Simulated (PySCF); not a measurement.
Isomers of C3H2ClNS. Method used: PBE0-D3(BJ)/def2-SVP geometry optimisation, gas phase in PySCF. One conformer each; no zero-point energy, no entropy. No frequencies were run at this level. Point groups hold within 0.08 Å.

Question: Rank from lowest to highest electronic energy at this level (kJ/mol).
A. `Clc1cncs1`
B. 2-chlorothiazole (`ClC1=NC=CS1`)
C. `Clc1cscn1`
D. `Clc1cnsc1`
E. `c1nsc(Cl)c1`

Answer: C (0.0), B (1.9), A (13.4), D (27.9), E (31.9).

Neighbours about 10 kJ/mol apart or less (Clc1cscn1 and Clc1nccs1; Clc1cnsc1 and Clc1ccns1) can change places with a better method, another conformer or zero-point energy.

```tsv
SMILES	E (Eh)	E rel (kJ/mol)	dipole (D)	point group	A, B, C (MHz)
Clc1cscn1	-1027.77828	0.0	2.42	Cs	7536, 1551, 1286
Clc1nccs1	-1027.77756	1.9	2.26	Cs	5480, 1948, 1437
Clc1cncs1	-1027.77316	13.4	1.02	Cs	5493, 1891, 1407
Clc1cnsc1	-1027.76765	27.9	1.52	Cs	7577, 1526, 1270
Clc1ccns1	-1027.76611	31.9	1.69	Cs	5760, 1863, 1408
```

Question: As an exercise, what shares would exp(−E/RT) give at 1000 K from these electronic energies alone (no entropy, no degeneracies)?

Answer: RT = 8.314 kJ/mol: Clc1cscn1 48.7 %, Clc1nccs1 38.9 %, Clc1cncs1 9.7 %, Clc1cnsc1 1.7 %, Clc1ccns1 1.0 %.

Cost: 5 timed runs behind this (PBE0-D3(BJ)/def2-SVP geometry optimisation; inputs of 8 atoms) took 14 to 28 s of wall time each (median 21 s), on one thread of Arm Neoverse V1 (where recorded). Some hosts were shared with other jobs, which can slow a run.
